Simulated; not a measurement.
Start from `C=NC(C)(O)F` and change one atom or group to get `CC(O)(F)C=O`.

PBE0-D4/def2-TZVP geometries, multiplicity 1. Each molecule was computed in one conformer, which needn't be the lowest.

```tsv
property	`C=NC(C)(O)F`
HOMO–LUMO gap (B3LYP/def2-TZVPP) / eV	6.69
HOMO–LUMO gap (PBE/def2-TZVPP) / eV	4.50
LUMO energy (PBE/def2-TZVPP) / eV	-1.83
size of the dipole moment (ωB97M-V/def2-TZVPP) / D	1.50
LUMO energy (B3LYP/def2-TZVPP) / eV	-0.97
HOMO energy (ωB97M-V/def2-TZVPP) / eV	-10.30
```

**Question.** Give the same properties after the change, and the shifts. (Estimate.)

**Answer.** The program gave:
```json
{"property": "HOMO–LUMO gap (B3LYP/def2-TZVPP) / eV", "`CC(O)(F)C=O`": "6.15", "shift": "-0.54"}
{"property": "HOMO–LUMO gap (PBE/def2-TZVPP) / eV", "`CC(O)(F)C=O`": "3.85", "shift": "-0.65"}
{"property": "LUMO energy (PBE/def2-TZVPP) / eV", "`CC(O)(F)C=O`": "-2.83", "shift": "-1.00"}
{"property": "size of the dipole moment (ωB97M-V/def2-TZVPP) / D", "`CC(O)(F)C=O`": "2.13", "shift": "0.63"}
{"property": "LUMO energy (B3LYP/def2-TZVPP) / eV", "`CC(O)(F)C=O`": "-1.93", "shift": "-0.96"}
{"property": "HOMO energy (ωB97M-V/def2-TZVPP) / eV", "`CC(O)(F)C=O`": "-10.68", "shift": "-0.38"}
```

With PBE0 the HOMO falls by 0.39 eV and the LUMO falls by 0.94 eV, so the gap narrows by about 0.55 eV. PBE moves the HOMO by -0.35 eV and ωB97M-V by -0.38 eV. Dipoles are sizes alone; their direction can turn.

B3LYP here is the variant with VWN-RPA as its local correlation; programs differ in this.

Positive LUMOs are unbound, so they and the gaps depend on the basis.

Wall times of runs on species here (11 to 12 atoms): PBE0-D4/def2-TZVPP single point (2 runs), 2.5 to 3.2 s each; B97M-V/def2-TZVPP single point, 6 s; wB97M-V/def2-TZVPP single point (2 runs), 7 to 12 s each; PBE0-D4/def2-TZVP relaxation (2 runs), 34 to 57 s each; PBE0-D4/def2-TZVP vibrational analysis, 2.4 min. They ran on 4 threads of Arm Neoverse V1 (where recorded). Some hosts were shared with other jobs. The program was a development build.
